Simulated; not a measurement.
## Voigt–Reuss–Hill shear modulus of fcc Pd at several levels of theory

No measured value is used here.

```tsv
level (code)	value (GPa)	cell (Å³/atom)
LDA	55.7	14.15
PBE	41.6	15.33
PBEsol	51.2	14.55
r²SCAN	39.5	14.93
```

Each level is taken at its own relaxed cell. Cutoffs differ between the levels. The program's density-functional and Hartree–Fock values are scalar-relativistic unless marked +SOC, with PAW data made under PBE.

The program is a quantum-chemistry and plane-wave code.
